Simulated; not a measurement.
Consider the substitution at a C–C bond: `C=C(F)C(=N)O` + H₂S → `N=C(O)S` + `C=CF`.

Calculated with an electronic-structure code (gas phase, PBE0-D4/def2-TZVP geometries, no zero-point term in ΔE). CCSD(T)/CBS is the MP2 limit (def2-TZVPP, def2-QZVPP) plus CCSD(T) − MP2 in def2-TZVPP, frozen cores. This one scheme is used for every species. Functionals use def2-TZVPP. One conformer a species, not always the lowest.

```json
{"level": "ωB97X-V", "ΔE (eV)": "0.16"}
{"level": "MP2/def2-TZVPP", "ΔE (eV)": "0.15"}
```

**Question.** What does CCSD(T)/CBS give? (Best estimate.)

**Answer.** The calculation gave: +0.16 eV. The listed levels differ from it by 0.00, -0.01 eV.

Largest T1 diagnostic among the species: 0.014.

From PBE to PBE0 (25 % exact exchange), in def2-TZVPP and without D4, ΔE moves by +0.04 eV.

CCSD(T)/CBS has its own doubt, a few kJ/mol and more with outer-core shells, so smaller differences from it don't rank the levels.

Wall-clock times of runs on species here: PBE0-D4/def2-TZVP vibrational analysis (3 runs), 2.9 to 88 s each. They ran on 2 threads of AMD EPYC 7R43 (where recorded). Some shared hosts; development build.
